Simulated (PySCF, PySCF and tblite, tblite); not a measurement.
# C₂H₄ClF: conformers and averaged spectra, part 2 of 3

PySCF and tblite. Atoms count from 0. The steps go on from the part before.

## 12. Shieldings, conformer 2: PBE0/pcSseg-1 in cyclohexane

What the job is given:

```
{"job": {"xc": "PBE0", "basis": "pcSseg-1", "solvent": "cyclohexane", "kind": "nmr", "pop": false}, "charge": 0, "multiplicity": 1}
F     -0.837775     0.733044     1.355446
C     -0.732299     0.261450     0.078814
C      0.608715    -0.381985    -0.148185
Cl     1.941429     0.798522    -0.065253
H     -0.884102     1.095416    -0.627468
H     -1.521512    -0.493954    -0.091510
H      0.798398    -1.150068     0.614725
H      0.636204    -0.853011    -1.141136
```

The log of the run:

```text
coarse grid: 7368 points
cycle   1  E = -638.2152644830  dE =  2.912e-01  |g| = 4.429e-01  |ddm| = 2.295e+00
cycle   2  E = -638.1921728243  dE =  2.309e-02  |g| = 6.125e-01  |ddm| = 6.986e-01
cycle   3  E = -638.2495672750  dE = -5.739e-02  |g| = 4.075e-02  |ddm| = 3.883e-01
cycle   4  E = -638.2498837331  dE = -3.165e-04  |g| = 1.373e-02  |ddm| = 4.577e-02
cycle   5  E = -638.2499211517  dE = -3.742e-05  |g| = 2.512e-03  |ddm| = 1.399e-02
cycle   6  E = -638.2499221898  dE = -1.038e-06  |g| = 1.079e-03  |ddm| = 2.672e-03
final grid: 67256 points
cycle   7  E = -638.2785244538  dE = -2.131e-05  |g| = 6.899e-03  |ddm| = 1.497e-02
cycle   8  E = -638.2785178906  dE =  6.563e-06  |g| = 8.811e-03  |ddm| = 1.043e-02
cycle   9  E = -638.2785349915  dE = -1.710e-05  |g| = 9.573e-04  |ddm| = 5.933e-03
cycle  10  E = -638.2785351206  dE = -1.292e-07  |g| = 1.905e-04  |ddm| = 8.295e-04
cycle  11  E = -638.2785351258  dE = -5.220e-09  |g| = 4.804e-05  |ddm| = 1.408e-04
cycle  12  E = -638.2785351263  dE = -4.270e-10  |g| = 1.393e-05  |ddm| = 5.313e-05
converged SCF energy = -638.2785351263

GIAO shielding tensors (ppm)
atom      isotropic    diamagn.    paramagn.     s11        s22        s33       span
  0 F      417.784     471.728     -53.944    377.322    424.322    451.709     74.387
  1 C       99.761     241.619    -141.858     71.861     85.714    141.708     69.847
  2 C      134.139     247.327    -113.188    109.898    135.549    156.970     47.072
  3 Cl     876.545    1145.941    -269.396    690.523    845.522   1093.589    403.066
  4 H       26.755      27.679      -0.925     22.585     26.757     30.921      8.336
  5 H       26.577      27.835      -1.259     22.181     26.574     30.975      8.794
  6 H       27.406      28.240      -0.834     22.115     26.098     34.005     11.890
  7 H       27.882      28.483      -0.601     22.094     27.017     34.533     12.439
```

It took 3.2 s on 1 thread of Arm Neoverse V2, shared host; peak memory 0.46 GiB.

Key values: HOMO -8.62 eV, LUMO 0.85 eV; dipole 3.18 D.

## 13. Single-point energy, conformer 2: PBE0/def2-TZVP in cyclohexane

Changed since step 12:

```diff
@@ -1,2 +1,2 @@
-{"job": {"xc": "PBE0", "basis": "pcSseg-1", "solvent": "cyclohexane", "kind": "nmr", "pop": false}, "charge": 0, "multiplicity": 1}
+{"job": {"xc": "PBE0", "basis": "def2-TZVP", "solvent": "cyclohexane", "kind": "sp"}, "charge": 0, "multiplicity": 1}
 F     -0.837775     0.733044     1.355446
```

The log of the run:

```text
coarse grid: 7368 points
cycle   1  E = -638.3694881165  dE =  2.858e-01  |g| = 4.523e-01  |ddm| = 1.947e+00
cycle   2  E = -638.3401344590  dE =  2.935e-02  |g| = 6.533e-01  |ddm| = 7.464e-01
cycle   3  E = -638.4045333906  dE = -6.440e-02  |g| = 4.527e-02  |ddm| = 4.175e-01
cycle   4  E = -638.4048951161  dE = -3.617e-04  |g| = 1.701e-02  |ddm| = 5.224e-02
cycle   5  E = -638.4049508096  dE = -5.569e-05  |g| = 2.820e-03  |ddm| = 1.596e-02
cycle   6  E = -638.4049520038  dE = -1.194e-06  |g| = 1.209e-03  |ddm| = 2.941e-03
final grid: 67256 points
cycle   7  E = -638.4044306488  dE = -4.170e-05  |g| = 6.715e-03  |ddm| = 2.735e-02
cycle   8  E = -638.4044249230  dE =  5.726e-06  |g| = 8.330e-03  |ddm| = 9.142e-03
cycle   9  E = -638.4044405470  dE = -1.562e-05  |g| = 1.101e-03  |ddm| = 5.073e-03
cycle  10  E = -638.4044407348  dE = -1.878e-07  |g| = 2.169e-04  |ddm| = 9.108e-04
cycle  11  E = -638.4044407412  dE = -6.404e-09  |g| = 7.328e-05  |ddm| = 1.780e-04
cycle  12  E = -638.4044407421  dE = -9.054e-10  |g| = 1.744e-05  |ddm| = 6.323e-05
converged SCF energy = -638.4044407421
```

Run time: 3.1 s. Hardware: 1 thread of Arm Neoverse V2, shared host; peak memory 0.61 GiB.

This run: HOMO -8.57 eV, LUMO 0.80 eV; dipole 3.01 D.

## 14. Boltzmann average: properties at PBE0/pcSseg-1 in cyclohexane

What the job is given:

```
{"job": {"study": "conf", "smiles": "FCCCl", "search": {"seed": 8718, "n_embed": 90, "ff_keep": 14, "window": 4.0, "nmax": 5, "temps": [180, 230, 298.15, 330, 400], "t_ref": 298.15, "order": 0.001, "geom": true}, "level": {"nmr": {"xc": "PBE0", "basis": "pcSseg-1", "solvent": "cyclohexane"}, "sp": {"xc": "PBE0", "basis": "def2-TZVP", "solvent": "cyclohexane"}}, "kind": "conf"}, "charge": 0, "multiplicity": 1}
F     -0.837775     0.733044     1.355446
C     -0.732299     0.261450     0.078814
C      0.608715    -0.381985    -0.148185
Cl     1.941429     0.798522    -0.065253
H     -0.884102     1.095416    -0.627468
H     -1.521512    -0.493954    -0.091510
H      0.798398    -1.150068     0.614725
H      0.636204    -0.853011    -1.141136
```

The log of the run:

```text
conformer  sym    E(xTB)   E(DFT)   G(298.15 K)  weight  dipole/D
    1     Cs      0.000    0.108    0.560   0.2798    0.173
    2     C1      1.473    0.000    0.000   0.7202    3.005

mean shielding (ppm) by class
class atoms           180 K      230 K   298.15 K      330 K      400 K
  0 F  0            416.696    416.597    416.505    416.474     416.42
  1 C  1            100.192    100.232    100.268     100.28    100.301
  2 C  2            135.445    135.565    135.675    135.713    135.777
  3 Cl 3            886.024    886.892    887.689    887.964    888.428
  4 H  4,5           26.713     26.717     26.721     26.723     26.725
  5 H  6,7           27.662     27.664     27.666     27.666     27.667
```

It took 13 s on 1 thread of Arm Neoverse V2, shared host. This counts the runs that the step sums up.

Against the first level, at 298 K (shieldings, ppm; largest changes first):

| atoms | PBE0/pcSseg-1 | PBE0/pcSseg-1 in cyclohexane | change |
| --- | --- | --- | --- |
| F0 | 412.0 | 416.5 | +4.5 |
| Cl3 | 886 | 888 | +2 |
| C2 | 136.8 | 135.7 | -1.2 |
| C1 | 100.9 | 100.3 | -0.6 |
| H6, H7 | 27.81 | 27.67 | -0.14 |
| H4, H5 | 26.86 | 26.72 | -0.14 |

Weights: from PBE0/def2-TZVP energies 1: 45 %, 2: 55 %; from PBE0/def2-TZVP in cyclohexane energies 1: 28 %, 2: 72 % (with a dispersion term where the level has one and the same thermal terms, so they don't follow from the SCF energies alone). Times: 14 s and 13 s.

## 15. Shieldings, conformer 1: PBE0/pcSseg-1 in chloroform

What the job is given:

```
{"job": {"xc": "PBE0", "basis": "pcSseg-1", "solvent": "chloroform", "kind": "nmr", "pop": false}, "charge": 0, "multiplicity": 1}
F     -1.640363    -0.760706    -0.172175
C     -0.736191     0.232202     0.099188
C      0.659930    -0.304093    -0.124630
Cl     1.853317     0.971182     0.217997
H     -0.856129     0.562024     1.144347
H     -0.926379     1.092491    -0.564340
H      0.863237    -1.154200     0.540693
H      0.791634    -0.629489    -1.165645
```

The log of the run:

```text
coarse grid: 7368 points
cycle   1  E = -638.2211265636  dE =  2.768e-01  |g| = 4.258e-01  |ddm| = 2.298e+00
cycle   2  E = -638.2018582922  dE =  1.927e-02  |g| = 5.751e-01  |ddm| = 6.117e-01
cycle   3  E = -638.2510837008  dE = -4.923e-02  |g| = 3.986e-02  |ddm| = 3.488e-01
cycle   4  E = -638.2513780275  dE = -2.943e-04  |g| = 1.232e-02  |ddm| = 4.310e-02
cycle   5  E = -638.2514067286  dE = -2.870e-05  |g| = 1.848e-03  |ddm| = 1.324e-02
cycle   6  E = -638.2514072953  dE = -5.667e-07  |g| = 3.702e-04  |ddm| = 1.806e-03
final grid: 67256 points
cycle   7  E = -638.2800889936  dE = -2.262e-05  |g| = 6.227e-03  |ddm| = 1.424e-02
cycle   8  E = -638.2800850672  dE =  3.926e-06  |g| = 7.562e-03  |ddm| = 8.849e-03
cycle   9  E = -638.2800969404  dE = -1.187e-05  |g| = 9.857e-04  |ddm| = 4.880e-03
cycle  10  E = -638.2800970732  dE = -1.328e-07  |g| = 1.651e-04  |ddm| = 7.796e-04
cycle  11  E = -638.2800970772  dE = -4.048e-09  |g| = 4.405e-05  |ddm| = 1.271e-04
cycle  12  E = -638.2800970776  dE = -3.679e-10  |g| = 1.330e-05  |ddm| = 5.089e-05
converged SCF energy = -638.2800970776

GIAO shielding tensors (ppm)
atom      isotropic    diamagn.    paramagn.     s11        s22        s33       span
  0 F      415.795     471.492     -55.697    391.962    395.620    459.802     67.841
  1 C      101.490     241.681    -140.191     64.108     77.004    163.357     99.248
  2 C      139.544     247.749    -108.205    114.186    132.199    172.247     58.060
  3 Cl     920.817    1146.088    -225.271    810.528    852.054   1099.870    289.342
  4 H       26.800      27.770      -0.970     22.653     28.502     29.245      6.592
  5 H       26.796      27.758      -0.962     22.640     28.502     29.244      6.605
  6 H       27.637      28.368      -0.731     22.465     26.885     33.562     11.096
  7 H       27.638      28.361      -0.722     22.465     26.889     33.561     11.096
```

It took 3.2 s on 1 thread of Arm Neoverse V2, shared host; peak memory 0.45 GiB.

This run: HOMO -8.73 eV, LUMO 0.72 eV; dipole 0.27 D.

## 16. Single-point energy, conformer 1: PBE0/def2-TZVP in chloroform

Changed since step 15:

```diff
@@ -1,2 +1,2 @@
-{"job": {"xc": "PBE0", "basis": "pcSseg-1", "solvent": "chloroform", "kind": "nmr", "pop": false}, "charge": 0, "multiplicity": 1}
+{"job": {"xc": "PBE0", "basis": "def2-TZVP", "solvent": "chloroform", "kind": "sp"}, "charge": 0, "multiplicity": 1}
 F     -1.640363    -0.760706    -0.172175
```

The log of the run:

```text
coarse grid: 7368 points
cycle   1  E = -638.3760442711  dE =  2.715e-01  |g| = 4.359e-01  |ddm| = 1.952e+00
cycle   2  E = -638.3515622802  dE =  2.448e-02  |g| = 6.139e-01  |ddm| = 5.941e-01
cycle   3  E = -638.4066542591  dE = -5.509e-02  |g| = 4.513e-02  |ddm| = 3.415e-01
cycle   4  E = -638.4070082745  dE = -3.540e-04  |g| = 1.573e-02  |ddm| = 4.786e-02
cycle   5  E = -638.4070541155  dE = -4.584e-05  |g| = 2.303e-03  |ddm| = 1.513e-02
cycle   6  E = -638.4070549285  dE = -8.129e-07  |g| = 5.891e-04  |ddm| = 1.984e-03
final grid: 67256 points
cycle   7  E = -638.4059946898  dE = -4.277e-05  |g| = 5.829e-03  |ddm| = 2.946e-02
cycle   8  E = -638.4059920110  dE =  2.679e-06  |g| = 6.719e-03  |ddm| = 7.812e-03
cycle   9  E = -638.4060015386  dE = -9.528e-06  |g| = 1.123e-03  |ddm| = 4.105e-03
cycle  10  E = -638.4060017274  dE = -1.888e-07  |g| = 1.836e-04  |ddm| = 7.711e-04
cycle  11  E = -638.4060017320  dE = -4.518e-09  |g| = 6.522e-05  |ddm| = 1.433e-04
cycle  12  E = -638.4060017327  dE = -7.606e-10  |g| = 1.605e-05  |ddm| = 5.615e-05
converged SCF energy = -638.4060017327
```

It took 3 s on 1 thread of Arm Neoverse V2, shared host; peak memory 0.61 GiB.

In short: HOMO -8.67 eV, LUMO 0.64 eV; dipole 0.22 D.

## 17. Shieldings, conformer 2: PBE0/pcSseg-1 in chloroform

What the job is given:

```
{"job": {"xc": "PBE0", "basis": "pcSseg-1", "solvent": "chloroform", "kind": "nmr", "pop": false}, "charge": 0, "multiplicity": 1}
F     -0.837775     0.733044     1.355446
C     -0.732299     0.261450     0.078814
C      0.608715    -0.381985    -0.148185
Cl     1.941429     0.798522    -0.065253
H     -0.884102     1.095416    -0.627468
H     -1.521512    -0.493954    -0.091510
H      0.798398    -1.150068     0.614725
H      0.636204    -0.853011    -1.141136
```

The log of the run:

```text
coarse grid: 7368 points
cycle   1  E = -638.2196311893  dE =  2.869e-01  |g| = 4.371e-01  |ddm| = 2.294e+00
cycle   2  E = -638.1991863531  dE =  2.044e-02  |g| = 5.933e-01  |ddm| = 6.467e-01
cycle   3  E = -638.2521898196  dE = -5.300e-02  |g| = 3.955e-02  |ddm| = 3.598e-01
cycle   4  E = -638.2524849561  dE = -2.951e-04  |g| = 1.287e-02  |ddm| = 4.301e-02
cycle   5  E = -638.2525168722  dE = -3.192e-05  |g| = 2.284e-03  |ddm| = 1.313e-02
cycle   6  E = -638.2525177335  dE = -8.612e-07  |g| = 8.971e-04  |ddm| = 2.352e-03
final grid: 67256 points
cycle   7  E = -638.2811130866  dE = -2.169e-05  |g| = 6.771e-03  |ddm| = 1.493e-02
cycle   8  E = -638.2811074295  dE =  5.657e-06  |g| = 8.495e-03  |ddm| = 1.002e-02
cycle   9  E = -638.2811231017  dE = -1.567e-05  |g| = 9.431e-04  |ddm| = 5.580e-03
cycle  10  E = -638.2811232234  dE = -1.216e-07  |g| = 1.836e-04  |ddm| = 7.810e-04
cycle  11  E = -638.2811232282  dE = -4.858e-09  |g| = 4.637e-05  |ddm| = 1.347e-04
cycle  12  E = -638.2811232286  dE = -3.956e-10  |g| = 1.340e-05  |ddm| = 4.956e-05
converged SCF energy = -638.2811232286

GIAO shielding tensors (ppm)
atom      isotropic    diamagn.    paramagn.     s11        s22        s33       span
  0 F      420.751     472.092     -51.342    380.022    426.911    455.318     75.296
  1 C       99.344     241.768    -142.424     71.203     85.029    141.801     70.597
  2 C      133.746     247.401    -113.655    108.830    135.063    157.345     48.515
  3 Cl     885.032    1146.091    -261.058    702.018    856.466   1096.613    394.595
  4 H       26.690      27.630      -0.941     22.487     26.717     30.865      8.378
  5 H       26.452      27.700      -1.248     22.056     26.421     30.880      8.824
  6 H       27.320      28.165      -0.845     21.997     26.006     33.958     11.961
  7 H       27.716      28.305      -0.589     21.922     26.809     34.417     12.495
```

It took 3.2 s on 1 thread of Arm Neoverse V2, shared host; peak memory 0.45 GiB.

Key values: HOMO -8.64 eV, LUMO 0.91 eV; dipole 3.44 D.

## 18. Single-point energy, conformer 2: PBE0/def2-TZVP in chloroform

Changed since step 17:

```diff
@@ -1,2 +1,2 @@
-{"job": {"xc": "PBE0", "basis": "pcSseg-1", "solvent": "chloroform", "kind": "nmr", "pop": false}, "charge": 0, "multiplicity": 1}
+{"job": {"xc": "PBE0", "basis": "def2-TZVP", "solvent": "chloroform", "kind": "sp"}, "charge": 0, "multiplicity": 1}
 F     -0.837775     0.733044     1.355446
```

The log of the run:

```text
coarse grid: 7368 points
cycle   1  E = -638.3736491304  dE =  2.817e-01  |g| = 4.467e-01  |ddm| = 1.946e+00
cycle   2  E = -638.3473176410  dE =  2.633e-02  |g| = 6.343e-01  |ddm| = 6.758e-01
cycle   3  E = -638.4070040733  dE = -5.969e-02  |g| = 4.389e-02  |ddm| = 3.794e-01
cycle   4  E = -638.4073416557  dE = -3.376e-04  |g| = 1.606e-02  |ddm| = 4.807e-02
cycle   5  E = -638.4073894684  dE = -4.781e-05  |g| = 2.564e-03  |ddm| = 1.482e-02
cycle   6  E = -638.4073904638  dE = -9.954e-07  |g| = 9.644e-04  |ddm| = 2.568e-03
final grid: 67256 points
cycle   7  E = -638.4068623529  dE = -4.224e-05  |g| = 6.496e-03  |ddm| = 2.723e-02
cycle   8  E = -638.4068578316  dE =  4.521e-06  |g| = 7.851e-03  |ddm| = 8.646e-03
cycle   9  E = -638.4068714496  dE = -1.362e-05  |g| = 1.083e-03  |ddm| = 4.705e-03
cycle  10  E = -638.4068716252  dE = -1.756e-07  |g| = 2.088e-04  |ddm| = 8.382e-04
cycle  11  E = -638.4068716312  dE = -5.904e-09  |g| = 6.994e-05  |ddm| = 1.652e-04
cycle  12  E = -638.4068716320  dE = -8.334e-10  |g| = 1.659e-05  |ddm| = 5.980e-05
converged SCF energy = -638.4068716320
```

Wall time 3.1 s (1 thread of Arm Neoverse V2, shared host); peak memory 0.61 GiB.

Key values: HOMO -8.59 eV, LUMO 0.86 eV; dipole 3.28 D.

## 19. Averages: properties at PBE0/pcSseg-1 in chloroform

What the job is given:

```
{"job": {"study": "conf", "smiles": "FCCCl", "search": {"seed": 8718, "n_embed": 90, "ff_keep": 14, "window": 4.0, "nmax": 5, "temps": [180, 230, 298.15, 330, 400], "t_ref": 298.15, "order": 0.001, "geom": true}, "level": {"nmr": {"xc": "PBE0", "basis": "pcSseg-1", "solvent": "chloroform"}, "sp": {"xc": "PBE0", "basis": "def2-TZVP", "solvent": "chloroform"}}, "kind": "conf"}, "charge": 0, "multiplicity": 1}
F     -0.837775     0.733044     1.355446
C     -0.732299     0.261450     0.078814
C      0.608715    -0.381985    -0.148185
Cl     1.941429     0.798522    -0.065253
H     -0.884102     1.095416    -0.627468
H     -1.521512    -0.493954    -0.091510
H      0.798398    -1.150068     0.614725
H      0.636204    -0.853011    -1.141136
```

The log of the run:

```text
conformer  sym    E(xTB)   E(DFT)   G(298.15 K)  weight  dipole/D
    1     Cs      0.000    0.556    1.008   0.1542    0.222
    2     C1      1.473    0.000    0.000   0.8458    3.285

mean shielding (ppm) by class
class atoms           180 K      230 K   298.15 K      330 K      400 K
  0 F  0            420.345    420.174    419.986    419.915    419.785
  1 C  1              99.52     99.594     99.675     99.706     99.762
  2 C  2            134.221     134.42     134.64    134.724    134.875
  3 Cl 3            887.963    889.195    890.551    891.069    892.004
  4 H  4,5            26.59     26.597     26.606     26.609     26.615
  5 H  6,7           27.528     27.532     27.537     27.538     27.542
```

It took 13 s on 1 thread of Arm Neoverse V2, shared host. This counts the runs that the step sums up.

Against the first level, at 298 K (shieldings, ppm; largest changes first):

| atoms | PBE0/pcSseg-1 | PBE0/pcSseg-1 in chloroform | change |
| --- | --- | --- | --- |
| F0 | 412.0 | 420.0 | +7.9 |
| Cl3 | 886 | 891 | +5 |
| C2 | 136.8 | 134.6 | -2.2 |
| C1 | 100.9 | 99.7 | -1.2 |
| H6, H7 | 27.81 | 27.54 | -0.27 |
| H4, H5 | 26.86 | 26.61 | -0.25 |

Weights: from PBE0/def2-TZVP energies 1: 45 %, 2: 55 %; from PBE0/def2-TZVP in chloroform energies 1: 15 %, 2: 85 % (with a dispersion term where the level has one and the same thermal terms, so they don't follow from the SCF energies alone). Times: 14 s and 13 s.

## 20. Shieldings, conformer 1: PBE0/pcSseg-1 in acetone

What the job is given:

```
{"job": {"xc": "PBE0", "basis": "pcSseg-1", "solvent": "acetone", "kind": "nmr", "pop": false}, "charge": 0, "multiplicity": 1}
F     -1.640363    -0.760706    -0.172175
C     -0.736191     0.232202     0.099188
C      0.659930    -0.304093    -0.124630
Cl     1.853317     0.971182     0.217997
H     -0.856129     0.562024     1.144347
H     -0.926379     1.092491    -0.564340
H      0.863237    -1.154200     0.540693
H      0.791634    -0.629489    -1.165645
```

The log of the run:

```text
coarse grid: 7368 points
cycle   1  E = -638.2229526424  dE =  2.751e-01  |g| = 4.234e-01  |ddm| = 2.298e+00
cycle   2  E = -638.2046795889  dE =  1.827e-02  |g| = 5.675e-01  |ddm| = 5.953e-01
cycle   3  E = -638.2523543525  dE = -4.767e-02  |g| = 3.904e-02  |ddm| = 3.389e-01
cycle   4  E = -638.2526343294  dE = -2.800e-04  |g| = 1.206e-02  |ddm| = 4.187e-02
cycle   5  E = -638.2526614178  dE = -2.709e-05  |g| = 1.816e-03  |ddm| = 1.295e-02
cycle   6  E = -638.2526619637  dE = -5.458e-07  |g| = 3.365e-04  |ddm| = 1.759e-03
final grid: 67256 points
cycle   7  E = -638.2813389033  dE = -2.271e-05  |g| = 6.189e-03  |ddm| = 1.421e-02
cycle   8  E = -638.2813352533  dE =  3.650e-06  |g| = 7.451e-03  |ddm| = 8.732e-03
cycle   9  E = -638.2813467292  dE = -1.148e-05  |g| = 9.756e-04  |ddm| = 4.758e-03
cycle  10  E = -638.2813468573  dE = -1.280e-07  |g| = 1.646e-04  |ddm| = 7.560e-04
cycle  11  E = -638.2813468613  dE = -4.048e-09  |g| = 4.348e-05  |ddm| = 1.265e-04
cycle  12  E = -638.2813468617  dE = -3.599e-10  |g| = 1.306e-05  |ddm| = 4.891e-05
converged SCF energy = -638.2813468617

GIAO shielding tensors (ppm)
atom      isotropic    diamagn.    paramagn.     s11        s22        s33       span
  0 F      417.566     471.654     -54.088    393.290    397.770    461.638     68.348
  1 C      101.421     241.717    -140.297     63.986     76.681    163.594     99.608
  2 C      139.460     247.791    -108.331    113.917    131.851    172.612     58.695
  3 Cl     923.856    1146.154    -222.298    814.751    855.576   1101.240    286.489
  4 H       26.753      27.726      -0.973     22.598     28.458     29.204      6.606
  5 H       26.749      27.714      -0.965     22.585     28.458     29.204      6.618
  6 H       27.578      28.303      -0.726     22.396     26.818     33.519     11.123
  7 H       27.578      28.295      -0.717     22.395     26.822     33.518     11.123
```

Run time: 3.2 s. Hardware: 1 thread of Arm Neoverse V2, shared host; peak memory 0.45 GiB.

In short: HOMO -8.72 eV, LUMO 0.76 eV; dipole 0.31 D.

## 21. Single-point energy, conformer 1: PBE0/def2-TZVP in acetone

Changed since step 20:

```diff
@@ -1,2 +1,2 @@
-{"job": {"xc": "PBE0", "basis": "pcSseg-1", "solvent": "acetone", "kind": "nmr", "pop": false}, "charge": 0, "multiplicity": 1}
+{"job": {"xc": "PBE0", "basis": "def2-TZVP", "solvent": "acetone", "kind": "sp"}, "charge": 0, "multiplicity": 1}
 F     -1.640363    -0.760706    -0.172175
```

The log of the run:

```text
coarse grid: 7368 points
cycle   1  E = -638.3777658984  dE =  2.698e-01  |g| = 4.339e-01  |ddm| = 1.951e+00
cycle   2  E = -638.3543016874  dE =  2.346e-02  |g| = 6.070e-01  |ddm| = 5.839e-01
cycle   3  E = -638.4078936807  dE = -5.359e-02  |g| = 4.419e-02  |ddm| = 3.337e-01
cycle   4  E = -638.4082299025  dE = -3.362e-04  |g| = 1.534e-02  |ddm| = 4.629e-02
cycle   5  E = -638.4082727753  dE = -4.287e-05  |g| = 2.267e-03  |ddm| = 1.470e-02
cycle   6  E = -638.4082735588  dE = -7.835e-07  |g| = 5.522e-04  |ddm| = 1.979e-03
final grid: 67256 points
cycle   7  E = -638.4072075285  dE = -4.286e-05  |g| = 5.786e-03  |ddm| = 2.941e-02
cycle   8  E = -638.4072051229  dE =  2.406e-06  |g| = 6.595e-03  |ddm| = 7.705e-03
cycle   9  E = -638.4072142514  dE = -9.129e-06  |g| = 1.106e-03  |ddm| = 4.002e-03
cycle  10  E = -638.4072144311  dE = -1.797e-07  |g| = 1.845e-04  |ddm| = 7.499e-04
cycle  11  E = -638.4072144357  dE = -4.596e-09  |g| = 6.414e-05  |ddm| = 1.425e-04
cycle  12  E = -638.4072144365  dE = -7.351e-10  |g| = 1.563e-05  |ddm| = 5.489e-05
converged SCF energy = -638.4072144365
```

Run time: 3.1 s. Hardware: 1 thread of Arm Neoverse V2, shared host; peak memory 0.61 GiB.

In short: HOMO -8.65 eV, LUMO 0.67 eV; dipole 0.26 D.

[end of part 2 of 3]
